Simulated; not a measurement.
A first, cheap relaxation of `NC=C=C(F)F`.

```yaml
crystal:
  periodic: [false, false, false]
  atoms:
    - {symbol: N, position_ang: [-0.107700, -1.504700, 0.915400]}
    - {symbol: C, position_ang: [0.634800, -0.479900, 0.389900]}
    - {symbol: C, position_ang: [0.094300, 0.546000, -0.236000]}
    - {symbol: C, position_ang: [-0.297100, 1.584900, -0.838500]}
    - {symbol: F, position_ang: [0.367100, 2.688600, -0.996100]}
    - {symbol: F, position_ang: [-1.611700, 1.526400, -1.363800]}
    - {symbol: H, position_ang: [0.335400, -2.357000, 1.006000]}
    - {symbol: H, position_ang: [-1.030300, -1.518700, 0.451700]}
    - {symbol: H, position_ang: [1.703800, -0.531900, 0.654300]}
basis:
  gaussian: {orbitals: def2-SVP}
hamiltonian: {xc: pbe, dispersion: d4}
relax: {f_tol: 0.03, max_steps: 200}
```

```sh
$ dft run in.yaml --threads 4 --pin off --events-out ev --progress --plain --max-ram 10444MiB
```

It prints (some lines left out):

```
Functional definition: PBE
mean field -10061.17394294 eV, -369.7413226943 hartree, gradient 1.4e-5 eV, S^2 0.000000; 1 other end points of the search recorded, 0 dependent functions left out
relax step   1: F+E_penalty+E_count = -10061.32209937 eV  Δ(F+E_penalty+E_count) = +0.000e0 eV  max|allowed force component| = 2.787e0 eV/Å  Δτ_max = 0.0000 Å  (50 SCF iters, accepted)
mean field -10062.01792615 eV, -369.7723385053 hartree, gradient 2.5e-5 eV, S^2 0.000000; 0 other end points of the search recorded, 0 dependent functions left out
relax step   2: F+E_penalty+E_count = -10062.16373973 eV  Δ(F+E_penalty+E_count) = -8.416e-1 eV  max|allowed force component| = 1.840e0 eV/Å  Δτ_max = 0.1941 Å  (37 SCF iters, accepted)
mean field -10062.48759263 eV, -369.7895984300 hartree, gradient 2.5e-5 eV, S^2 0.000000; 0 other end points of the search recorded, 0 dependent functions left out
relax step   3: F+E_penalty+E_count = -10062.63211784 eV  Δ(F+E_penalty+E_count) = -4.684e-1 eV  max|allowed force component| = 1.719e0 eV/Å  Δτ_max = 0.1938 Å  (37 SCF iters, accepted)
mean field -10062.81091817 eV, -369.8014804247 hartree, gradient 2.4e-5 eV, S^2 0.000000; 0 other end points of the search recorded, 0 dependent functions left out
relax step   4: F+E_penalty+E_count = -10062.95513819 eV  Δ(F+E_penalty+E_count) = -3.230e-1 eV  max|allowed force component| = 1.300e0 eV/Å  Δτ_max = 0.1986 Å  (36 SCF iters, accepted)
mean field -10063.03055531 eV, -369.8095519406 hartree, gradient 2.3e-5 eV, S^2 0.000000; 0 other end points of the search recorded, 0 dependent functions left out
relax step   5: F+E_penalty+E_count = -10063.17382335 eV  Δ(F+E_penalty+E_count) = -2.187e-1 eV  max|allowed force component| = 1.154e0 eV/Å  Δτ_max = 0.1988 Å  (35 SCF iters, accepted)
mean field -10063.19968361 eV, -369.8157672908 hartree, gradient 2.1e-5 eV, S^2 0.000000; 0 other end points of the search recorded, 0 dependent functions left out
relax step   6: F+E_penalty+E_count = -10063.34388248 eV  Δ(F+E_penalty+E_count) = -1.701e-1 eV  max|allowed force component| = 5.361e-1 eV/Å  Δτ_max = 0.1987 Å  (35 SCF iters, accepted)
mean field -10063.25528479 eV, -369.8178105964 hartree, gradient 2.0e-5 eV, S^2 0.000000; 0 other end points of the search recorded, 0 dependent functions left out
relax step   7: F+E_penalty+E_count = -10063.39918359 eV  Δ(F+E_penalty+E_count) = -5.530e-2 eV  max|allowed force component| = 2.409e-1 eV/Å  Δτ_max = 0.2000 Å  (35 SCF iters, accepted)
mean field -10063.25203657 eV, -369.8176912269 hartree, gradient 1.9e-5 eV, S^2 0.000000; 0 other end points of the search recorded, 0 dependent functions left out
relax step   8: F+E_penalty+E_count = -10063.39599401 eV  Δ(F+E_penalty+E_count) = +3.190e-3 eV  max|allowed force component| = 3.154e-1 eV/Å  Δτ_max = 0.0399 Å  (31 SCF iters, rejected (line search))
mean field -10063.25855672 eV, -369.8179308380 hartree, gradient 2.0e-5 eV, S^2 0.000000; 0 other end points of the search recorded, 0 dependent functions left out
relax step   9: F+E_penalty+E_count = -10063.40251584 eV  Δ(F+E_penalty+E_count) = -3.332e-3 eV  max|allowed force component| = 3.974e-2 eV/Å  Δτ_max = 0.0127 Å  (31 SCF iters, accepted)
mean field -10063.25865731 eV, -369.8179345345 hartree, gradient 2.0e-5 eV, S^2 0.000000; 0 other end points of the search recorded, 0 dependent functions left out
relax step  10: F+E_penalty+E_count = -10063.40268551 eV  Δ(F+E_penalty+E_count) = -1.697e-4 eV  max|allowed force component| = 5.119e-2 eV/Å  Δτ_max = 0.0094 Å  (31 SCF iters, accepted)
mean field -10063.25888490 eV, -369.8179428980 hartree, gradient 2.0e-5 eV, S^2 0.000000; 0 other end points of the search recorded, 0 dependent functions left out
relax step  11: F+E_penalty+E_count = -10063.40289773 eV  Δ(F+E_penalty+E_count) = -2.122e-4 eV  max|allowed force component| = 4.328e-2 eV/Å  Δτ_max = 0.0084 Å  (32 SCF iters, accepted)
mean field -10063.25918531 eV, -369.8179539380 hartree, gradient 2.0e-5 eV, S^2 0.000000; 0 other end points of the search recorded, 0 dependent functions left out
relax step  12: F+E_penalty+E_count = -10063.40321421 eV  Δ(F+E_penalty+E_count) = -3.165e-4 eV  max|allowed force component| = 1.292e-2 eV/Å  Δτ_max = 0.0217 Å  (29 SCF iters, accepted)
mean field -10063.25918531 eV, -369.8179539380 hartree, gradient 2.4e-5 eV, S^2 0.000000; 1 other end points of the search recorded, 0 dependent functions left out
Total energy: -10063.40323971 eV, -369.8232478396 hartree
Atom 0 at    -0.038120    -1.468422     1.059685 Å, force     0.006212    -0.001736     0.002723 eV/Å
Atom 1 at     0.606305    -0.592560     0.217897 Å, force     0.012922    -0.007102    -0.012725 eV/Å
Atom 2 at     0.104038     0.505892    -0.347075 Å, force    -0.007473     0.005868    -0.000492 eV/Å
Atom 3 at    -0.340144     1.610197    -0.888228 Å, force    -0.004035     0.006050     0.007069 eV/Å
Atom 4 at    -0.335035     2.826341    -0.321331 Å, force     0.001792     0.000714    -0.000076 eV/Å
Atom 5 at    -0.882799     1.726160    -2.109705 Å, force     0.001447    -0.000739    -0.006177 eV/Å
Atom 6 at     0.356392    -2.400033     1.180128 Å, force    -0.002115     0.000973     0.004268 eV/Å
Atom 7 at    -1.052791    -1.400873     1.143178 Å, force    -0.003355    -0.002401     0.000151 eV/Å
Atom 8 at     1.670754    -0.853002     0.048350 Å, force    -0.005394    -0.001627     0.005261 eV/Å
Dipole moment:     0.047777    -0.744694     0.308009 e Å
```

It took 12 s on 4 threads of an Arm Neoverse V1 on a shared host, with 0.13 GiB of host memory at the peak.
